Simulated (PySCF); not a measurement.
Homolysis of single bonds, series CF3-X. Isolated molecules, 0 K electronic values unless said otherwise. One relaxed conformer stands for each flexible species; it need not be the lowest. Strings in code marks are SMILES.

The numbers are results of B3LYP-D3(BJ)/def2-TZVP run with PySCF, not measurements. B3LYP has the VWN-RPA correlation part, as in Gaussian. 

A: radical fragment (`[SiH3]`)
B: radical fragment (`[CH3]`)
C: radical fragment (`F[C](F)[SeH]` (F–C–Se–H torsion 177°))

Pick the species with the lowest highest occupied spin orbital.

B (-6.45 eV); next is C (-6.23 eV).
